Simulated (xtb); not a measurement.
# GFN2-xTB run of CH4AlO (SMILES [CH3][Al][OH])

Aim: the vertical electron affinity of CH4AlO at GFN2-xTB, from 2 runs. 

Program for the calculation: xtb 6.7.1.

5 further runs of the same task are left out: 1 that didn't finish, 4 set aside as unsound or not needed.

## (1) The structure to begin with

CH4AlO has 7 atoms, charge 0, and is taken as a doublet. SMILES: `[CH3][Al][OH]`. Geometry: optimised at GFN2-xTB. This is one conformer, not always the lowest.

Bond lengths: C1–Al2 2.045 Å, Al2–O3 1.653 Å, C1–H4 1.092 Å, C1–H5 1.093 Å, C1–H6 1.093 Å, O3–H7 0.950 Å. Angles: C1–Al2–O3 130.4°, Al2–C1–H4 111.7°, Al2–C1–H5 110.4°, Al2–C1–H6 112.4°, Al2–O3–H7 176.8°, H4–C1–H5 107.2°, H4–C1–H6 107.4°, H5–C1–H6 107.5°.

## (2) Energy and gradient at GFN2-xTB

mol.coord reads:

```
$coord
     -1.798792503509      1.026121285672     -0.818875021584  c
      1.781898351955     -0.427815097354     -0.861280475821  al
      3.386729366032     -1.922720742762      1.362587022161  o
     -3.102798015807     -0.127140773665     -1.927161599155  h
     -1.814685100217      2.922234684599     -1.636654002016  h
     -2.569101563690      1.167529491578      1.092129419205  h
      4.232570779414     -2.766729121803      2.702875276052  h
$end
```

The run is started by

```bash
$ xtb --json --gfn 2 --grad -c 0 --uhf 1 -- mol.coord | tee mol.out
```

Output:

```text
* xtb version 6.7.1
   ID    Z sym.   atoms
    1    6 c      1
    2   13 al     2
    3    8 o      3
    4    1 h      4-7

           -------------------------------------------------
          |                Calculation Setup                |
           -------------------------------------------------

          program call               : xtb --json --gfn 2 --grad -c 0 --uhf 1 -- mol.coord
          coordinate file            : mol.coord
          omp threads                :                     1

           -------------------------------------------------
          |                 G F N 2 - x T B                 |
           -------------------------------------------------

      * Hamiltonian:
        H0-scaling (s, p, d)           1.850000    2.230000    2.230000
        zeta-weighting                 0.500000
      * Dispersion:
        s8                             2.700000
        a1                             0.520000
        a2                             5.000000
        s9                             5.000000
      * Repulsion:
        kExp                           1.500000    1.000000
        rExp                           1.000000
      * Coulomb:
        alpha                          2.000000
        third order                    shell-resolved
        anisotropic                    true
        a3                             3.000000
        a5                             4.000000
        cn-shift                       1.200000
        cn-exp                         4.000000
        max-rad                        5.000000

          ...................................................
          :                      SETUP                      :
          :.................................................:
          :  # basis functions                  22          :
          :  # atomic orbitals                  21          :
          :  # shells                           11          :
          :  # electrons                        17          :
          :  max. iterations                   250          :
          :  Hamiltonian                  GFN2-xTB          :
          :  restarted?                      false          :
          :  GBSA solvation                  false          :
          :  PC potential                    false          :
          :  electronic temp.          300.0000000     K    :
          :  accuracy                    1.0000000          :
          :  -> integral cutoff          0.2500000E+02      :
          :  -> integral neglect         0.1000000E-07      :
          :  -> SCF convergence          0.1000000E-05 Eh   :
          :  -> wf. convergence          0.1000000E-03 e    :
          :  Broyden damping             0.4000000          :
          :  net charge                          0          :
          :  unpaired electrons                  1          :
          ...................................................

 iter      E             dE          RMSdq      gap      omega  full diag
   1     -9.3904551 -0.939046E+01  0.107E+01    2.23       0.0  T
   2     -9.3978933 -0.743820E-02  0.502E+00    2.71       1.0  T
   3     -9.3960444  0.184891E-02  0.270E+00    2.98       1.0  T
   4     -9.4023031 -0.625871E-02  0.773E-01    3.16       1.0  T
   5     -9.4024583 -0.155153E-03  0.615E-01    3.13       1.0  T
   6     -9.4026374 -0.179165E-03  0.175E-01    3.12       1.0  T
   7     -9.4026436 -0.620855E-05  0.856E-02    3.13       1.0  T
   8     -9.4026471 -0.344237E-05  0.287E-02    3.12       1.3  T
   9     -9.4026475 -0.429229E-06  0.353E-03    3.12      10.7  T
  10     -9.4026475 -0.235771E-08  0.125E-03    3.12      30.3  T
  11     -9.4026475 -0.500123E-09  0.599E-04    3.12      63.1  T
  12     -9.4026475 -0.104340E-09  0.284E-04    3.12     133.2  T

   *** convergence criteria satisfied after 12 iterations ***

         #    Occupation            Energy/Eh            Energy/eV
      -------------------------------------------------------------
         1        2.0000           -0.6602726             -17.9669
       ...           ...                  ...                  ...
         3        2.0000           -0.5512080             -14.9991
         4        2.0000           -0.4594030             -12.5010
         5        2.0000           -0.4585175             -12.4769
         6        2.0000           -0.4482411             -12.1973
         7        2.0000           -0.4480276             -12.1915
         8        2.0000           -0.3957511             -10.7689
         9        1.0000           -0.2772629              -7.5447 (HOMO)
        10                         -0.1625399              -4.4229 (LUMO)
        11                         -0.1365630              -3.7161
        12                         -0.0853031              -2.3212
        13                         -0.0731631              -1.9909
        14                         -0.0107132              -0.2915
       ...                                ...                  ...
        21                          0.8683518              23.6291
      -------------------------------------------------------------
                  HL-Gap            0.1147230 Eh            3.1218 eV
             Fermi-level           -0.2782042 Eh           -7.5703 eV

 SCC (total)                   0 d,  0 h,  0 min,  0.003 sec
 SCC setup                      ...        0 min,  0.000 sec (  2.187%)
 Dispersion                     ...        0 min,  0.000 sec (  0.985%)
 classical contributions        ...        0 min,  0.000 sec (  0.455%)
 integral evaluation            ...        0 min,  0.000 sec ( 12.933%)
 iterations                     ...        0 min,  0.002 sec ( 60.948%)
 molecular gradient             ...        0 min,  0.001 sec ( 20.020%)
 printout                       ...        0 min,  0.000 sec (  2.154%)

         :::::::::::::::::::::::::::::::::::::::::::::::::::::
         ::                     SUMMARY                     ::
         :::::::::::::::::::::::::::::::::::::::::::::::::::::
         :: total energy              -9.311121603393 Eh    ::
         :: gradient norm              0.000743494525 Eh/a0 ::
         :: HOMO-LUMO gap              3.121771452083 eV    ::
         ::.................................................::
         :: SCC energy                -9.402647344369 Eh    ::
         :: -> isotropic ES            0.037392840210 Eh    ::
         :: -> anisotropic ES          0.003356448816 Eh    ::
         :: -> anisotropic XC         -0.000310738898 Eh    ::
         :: -> dispersion             -0.002332529578 Eh    ::
         :: repulsion energy           0.091525740976 Eh    ::
         :: add. restraining           0.000000000000 Eh    ::
         :: total charge              -0.000000000000 e     ::
         :::::::::::::::::::::::::::::::::::::::::::::::::::::

           -------------------------------------------------
          |                Property Printout                |
           -------------------------------------------------

    * Orbital Energies and Occupations

         #    Occupation            Energy/Eh            Energy/eV
      -------------------------------------------------------------
         1        2.0000           -0.6602726             -17.9669
         2        2.0000           -0.5611866             -15.2707
         3        2.0000           -0.5512080             -14.9991
         4        2.0000           -0.4594030             -12.5010
         5        2.0000           -0.4585175             -12.4769
         6        2.0000           -0.4482411             -12.1973
         7        2.0000           -0.4480276             -12.1915
         8        2.0000           -0.3957511             -10.7689
         9        1.0000           -0.2772629              -7.5447 (HOMO)
        10                         -0.1625399              -4.4229 (LUMO)
        11                         -0.1365630              -3.7161
        12                         -0.0853031              -2.3212
        13                         -0.0731631              -1.9909
        14                         -0.0107132              -0.2915
        15                          0.0515260               1.4021
        16                          0.1546584               4.2085
        17                          0.2055631               5.5937
        18                          0.2351817               6.3996
        19                          0.2384165               6.4876
        20                          0.5001051              13.6086
        21                          0.8683518              23.6291
      -------------------------------------------------------------
                  HL-Gap            0.1147230 Eh            3.1218 eV
             Fermi-level           -0.2782042 Eh           -7.5703 eV

     #   Z          covCN         q      C6AA      α(0)
     1   6 c        3.600    -0.211    25.365     7.285
     2  13 al       1.563     0.280   199.562    34.731
     3   8 o        1.541    -0.476    22.464     6.394
     4   1 h        0.924     0.038     2.481     2.463
     5   1 h        0.924     0.038     2.474     2.460
     6   1 h        0.924     0.039     2.464     2.455
     7   1 h        0.806     0.292     0.746     1.357

 Mol. C6AA /au·bohr⁶  :        818.656158
 Mol. C8AA /au·bohr⁸  :      40262.441319
 Mol. α(0) /au        :         57.144354

Wiberg/Mayer (AO) data.
largest (>0.10) Wiberg bond orders for each atom

 ---------------------------------------------------------------------------
     #   Z sym  total        # sym  WBO       # sym  WBO       # sym  WBO
 ---------------------------------------------------------------------------
     1   6 c    3.872 --     2 al   1.032     5 h    0.939     4 h    0.939
                             6 h    0.937
     2  13 al   2.638 --     3 o    1.391     1 c    1.032
     3   8 o    2.281 --     2 al   1.391     7 h    0.866
     4   1 h    0.999 --     1 c    0.939
     5   1 h    0.999 --     1 c    0.939
     6   1 h    0.998 --     1 c    0.937
     7   1 h    0.915 --     3 o    0.866
 ---------------------------------------------------------------------------

Topologies differ in total number of bonds
Writing topology from bond orders to xtbtopo.mol

molecular dipole:
                 x           y           z       tot (Debye)
 q only:        0.215      -0.076      -0.022
   full:        0.060      -0.060       0.114       0.361
molecular quadrupole (traceless):
                xx          xy          yy          xz          yz          zz
 q only:       -0.423      -0.668      -0.478       0.944      -1.166       0.902
  q+dip:        0.472      -2.144      -0.927       2.396      -2.124       0.455
   full:       -0.751      -0.787       0.058       2.079      -1.401       0.693

           -------------------------------------------------
          | TOTAL ENERGY               -9.311121603393 Eh   |
          | GRADIENT NORM               0.000743494525 Eh/α |
          | HOMO-LUMO GAP               3.121771452083 eV   |
           -------------------------------------------------

------------------------------------------------------------------------
------------------------------------------------------------------------
 total:
 * wall-time:     0 d,  0 h,  0 min,  0.010 sec
 *  cpu-time:     0 d,  0 h,  0 min,  0.010 sec
 * ratio c/w:     1.000 speedup
 SCF:
 * wall-time:     0 d,  0 h,  0 min,  0.003 sec
 *  cpu-time:     0 d,  0 h,  0 min,  0.003 sec
 * ratio c/w:     1.000 speedup
```

Standard error:

```text
normal termination of xtb
```

It took 0.029 s on 1 thread of AMD EPYC 9R45 (Zen 5), shared host.

(Continued in part 2 of 2.)
